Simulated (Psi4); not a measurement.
# OMP2/def2-SVPD (density fitting for correlation) run of C2HF3 (trifluoroethylene)

Aim: the vertical ionisation energy of C2HF3 (trifluoroethylene) at OMP2/def2-SVPD (density fitting for correlation), from 2 runs. 

Program for the calculation: Psi4 1.11.

## (1) The molecule

C2HF3: 6 atoms, total charge 0, spin state singlet. SMILES: `FC=C(F)F`. The coordinates come from a PBE0-D4/def2-TZVP relaxation.

Bond lengths: F1–C2 1.332 Å, C2–C3 1.320 Å, C3–F4 1.308 Å, C3–F5 1.312 Å, C2–H6 1.080 Å. Angles: F1–C2–C3 120.8°, C2–C3–F4 125.2°, C2–C3–F5 122.9°, F4–C3–F5 111.9°, F1–C2–H6 116.4°, C3–C2–H6 122.8°.

## (2) A single-point energy at OMP2/def2-SVPD (density fitting for correlation)

File c2hf3.xyz:

```xyz
6
C2HF3
F     -0.886000    -0.775600     1.311900
C     -0.353300     0.181600     0.553600
C      0.342700    -0.121300    -0.526600
F      0.577800    -1.334100    -0.955300
F      0.885500     0.787000    -1.303100
H     -0.524600     1.198400     0.873400
```

File run.py:

```python
import psi4

psi4.set_memory('1600 MB')
psi4.set_num_threads(1)
psi4.core.set_output_file('run.log', False)

with open('c2hf3.xyz') as f:
    atoms = ''.join(f.readlines()[2:])
geom = psi4.geometry('0 1\n' + atoms + 'symmetry c1')

psi4.set_options(dict(basis='def2-SVPD', puream=True, e_convergence=1e-09, d_convergence=1e-08, scf_type='pk', num_frozen_docc=5))

e_tot = psi4.energy("omp2", molecule=geom)
print(f'omp2 energy: {e_tot:.10f} Eh')
for k, v in sorted(psi4.core.scalar_variables().items()):
    print(f'{k:45s} {v:18.10f}')
```

On the command line:

```console
$ python run.py
```

run.log:

```text
[...]
  Running in c1 symmetry.
[...]
  Nuclear repulsion =  173.973934715587177
[...]
  Multiplicity = 1
[...]
  Nalpha       = 20
  Nbeta        = 20
[...]
    Number of basis functions: 117
[...]
   @RHF iter   1:  -374.22817130573668   -4.44300e-01   3.49861e-03 DIIS/ADIIS
[...]
   @RHF iter  12:  -374.29879301445789   -6.25278e-12   4.50716e-09 DIIS
[...]
    Orbital Energies [Eh]
    ---------------------
    Doubly Occupied:
       1A    -26.365196     2A    -26.364530     3A    -26.335452
       4A    -11.447455     5A    -11.353441     6A     -1.704297
       7A     -1.639203     8A     -1.629481     9A     -1.078869
      10A     -0.904553    11A     -0.833522    12A     -0.819895
      13A     -0.789486    14A     -0.743163    15A     -0.718058
      16A     -0.710769    17A     -0.706435    18A     -0.685386
      19A     -0.613360    20A     -0.401861
[...]
  @RHF Final Energy:  -374.29879301445789
   => Energetics <=
    Nuclear Repulsion Energy =            173.9739347155871769
    One-Electron Energy =                -864.8566312873444986
    Two-Electron Energy =                 316.5839035572994931
    Total Energy =                       -374.2987930144578854
[...]
 Multipole Moments:
 ------------------------------------------------------------------------------------
     Multipole            Electronic (a.u.)      Nuclear  (a.u.)        Total (a.u.)
 ------------------------------------------------------------------------------------
 L = 1.  Multiply by 2.5417464519 to convert [e a0] to [Debye]
 Dipole X            :          0.7342279           -0.7984015           -0.0641736
 Dipole Y            :         -1.2623517            1.8358430            0.5734913
 Dipole Z            :         -1.1935809            1.3244476            0.1308667
 Magnitude           :                                                    0.5917235
[...]
	Warning: cc_lambda option is changed to TRUE
	For this residual convergence, default PCG convergence is:     1.00e-07
[...]
	DF-MP2 Total Energy (a.u.)         :  -375.13811493108750
[...]
	DF-MP2 Total Energy (a.u.)         :  -375.15121677528305
[...]
	DF-OMP2 Total Energy (a.u.)        :  -375.15121677528236
[...]
```

The script printed:

```text
omp2 energy: -375.1512167753 Eh
CURRENT CORRELATION ENERGY                         -0.8524237608
CURRENT ENERGY                                   -375.1512167753
CURRENT REFERENCE ENERGY                         -374.2987930145
DD SOLVATION ENERGY                                 0.0000000000
HF KINETIC ENERGY                                 373.2068588762
HF POTENTIAL ENERGY                              -747.5056518907
HF TOTAL ENERGY                                  -374.2987930145
HF VIRIAL RATIO                                     2.0029258148
MP2 CORRELATION ENERGY                             -0.8393219166
MP2 DOUBLES ENERGY                                 -0.8393219166
MP2 SINGLES ENERGY                                  0.0000000000
MP2 TOTAL ENERGY                                 -375.1381149311
NUCLEAR REPULSION ENERGY                          173.9739347156
OMP2 CORRELATION ENERGY                            -0.8524237608
OMP2 REFERENCE CORRECTION ENERGY                    0.0151453871
OMP2 TOTAL ENERGY                                -375.1512167753
ONE-ELECTRON ENERGY                              -864.8566312873
PCM POLARIZATION ENERGY                             0.0000000000
PE ENERGY                                           0.0000000000
SCF ITERATION ENERGY                             -374.2987930145
SCF ITERATIONS                                     12.0000000000
SCF TOTAL ENERGY                                 -374.2987930145
SCS(N)-MP2 CORRELATION ENERGY                     374.2987930145
SCS(N)-MP2 TOTAL ENERGY                             0.0000000000
SCS(N)-OMP2 CORRELATION ENERGY                    374.2987930145
SCS(N)-OMP2 TOTAL ENERGY                            0.0000000000
SCS-MP2 CORRELATION ENERGY                        374.2987930145
SCS-MP2 TOTAL ENERGY                                0.0000000000
SCS-OMP2 CORRELATION ENERGY                       374.2987930145
SCS-OMP2 TOTAL ENERGY                               0.0000000000
SOS-MP2 CORRELATION ENERGY                        374.2987930145
SOS-MP2 TOTAL ENERGY                                0.0000000000
SOS-OMP2 CORRELATION ENERGY                       374.2987930145
SOS-OMP2 TOTAL ENERGY                               0.0000000000
TWO-ELECTRON ENERGY                               316.5839035573
```

It took 51 s on 1 thread of Intel Xeon Platinum 8259CL at 2.50GHz (Skylake/Cascade Lake), shared host; peak memory 0.54 GiB.

## (3) The doublet cation at the same level

File job.dat:

```
memory 1600 MB

molecule molecule1 {
  1 2
  F
  C 1 r2
  C 2 r3 1 a3
  F 3 r4 2 a4 1 d4
  F 3 r5 4 a5 2 d5
  H 2 r6 3 a6 4 d6

  r2 = 1.332299
  r3 = 1.320226
  a3 = 120.77303
  r4 = 1.307647
  a4 = 125.15623
  d4 = -0.00329
  r5 = 1.312476
  a5 = 111.93406
  d5 = 179.99605
  r6 = 1.079582
  a6 = 122.82721
  d6 = -179.99264
  units angstrom
  symmetry c1
}

set globals {
  reference uhf
  puream true
  e_convergence 1e-09
  d_convergence 1e-08
  scf_type pk
  num_frozen_docc 5
  maxiter 200
}

E, wfn = energy("omp2/def2-SVPD", return_wfn=True)
```

On the command line:

```console
$ psi4 job.dat job.out -n 1
```

job.out:

```text
[...]
  Running in c1 symmetry.
[...]
  Nuclear repulsion =  173.973909180387977
[...]
  Multiplicity = 2
[...]
  Nalpha       = 20
  Nbeta        = 19
[...]
    Number of basis functions: 117
[...]
   @UHF iter   1:  -373.81331655835743   -2.94468e-02   4.43222e-03 DIIS/ADIIS
[...]
   @UHF iter  16:  -373.94167842858906   -8.01492e-12   9.37646e-09 DIIS
[...]
   @S^2 Observed:                7.556275207E-01
[...]
    Orbital Energies [Eh]
    ---------------------
    Alpha Occupied:
       1A    -26.659764     2A    -26.656459     3A    -26.635679
       4A    -11.814211     5A    -11.716593     6A     -1.993975
       7A     -1.927724     8A     -1.919262     9A     -1.444851
      10A     -1.191716    11A     -1.126092    12A     -1.112237
      13A     -1.091152    14A     -1.029978    15A     -1.015054
      16A     -0.992546    17A     -0.992160    18A     -0.961963
      19A     -0.913938    20A     -0.763768
    Alpha Virtual:
      21A     -0.167276    22A     -0.105941    23A     -0.072012
      24A     -0.046865    25A     -0.008698    26A      0.000348
[...]
  @UHF Final Energy:  -373.94167842858906
   => Energetics <=
    Nuclear Repulsion Energy =            173.9739091803879774
    One-Electron Energy =                -853.0150859136708732
    Two-Electron Energy =                 305.0994983046938387
    Total Energy =                       -373.9416784285890571
  UHF NO Occupations:
  HONO-2 :   18  A 1.9994176
  HONO-1 :   19  A 1.9989106
[...]
 Multipole Moments:
 ------------------------------------------------------------------------------------
     Multipole            Electronic (a.u.)      Nuclear  (a.u.)        Total (a.u.)
 ------------------------------------------------------------------------------------
 L = 1.  Multiply by 2.5417464519 to convert [e a0] to [Debye]
 Dipole X            :         -0.0001082            0.0002034            0.0000952
 Dipole Y            :         -1.2165389            2.3877713            1.1712324
 Dipole Z            :          0.1086230            0.2459146            0.3545376
 Magnitude           :                                                    1.2237166
[...]
	Warning: cc_lambda option is changed to TRUE
	For this residual convergence, default PCG convergence is:     1.00e-07
[...]
	DF-SCS-MP2 Total Energy (a.u.)     :  -374.72036920068098
	DF-SOS-MP2 Total Energy (a.u.)     :  -374.70448674501995
[...]
	DF-SCS-OMP2 Total Energy (a.u.)    :  -374.73677220160727
	DF-SOS-OMP2 Total Energy (a.u.)    :  -374.65706961278494
	DF-SCS(N)-OMP2 Total Energy (a.u.) :  -374.33837069186990
[...]
	DF-OMP2 Total Energy (a.u.)        :  -374.77292261436673
[...]
```

Wall time 2.3 min (1 thread of Intel Xeon Platinum 8259CL at 2.50GHz (Skylake/Cascade Lake), shared host); peak memory 0.55 GiB.

## (4) What came out

At OMP2/def2-SVPD (density fitting for correlation), 5 core orbitals frozen:

| quantity | value |
| --- | --- |
| singlet C2HF3: total energy | -375.15122 Eh |
| singlet C2HF3: HOMO energy (Hartree–Fock orbitals) | -10.94 eV |
| singlet C2HF3: LUMO energy (Hartree–Fock orbitals) | 2.41 eV |
| singlet C2HF3: HOMO–LUMO gap (Hartree–Fock orbitals) | 13.35 eV |
| singlet C2HF3: correlation energy (5 core orbitals frozen) | -852.4 mEh |
| doublet cation: total energy | -374.77292 Eh |
| doublet cation: HOMO energy (Hartree–Fock orbitals) (highest over α and β) | -20.78 eV |
| doublet cation: LUMO energy (Hartree–Fock orbitals) (lowest over α and β) | -8.56 eV |
| doublet cation: correlation energy (5 core orbitals frozen) | -831.2 mEh |
| doublet cation: ⟨S²⟩ of the reference determinant | 0.756 |
| vertical ionisation energy (to the doublet cation) | 10.294 eV |

What this shows: The vertical ionisation energy comes to 10.29 eV (993 kJ/mol).
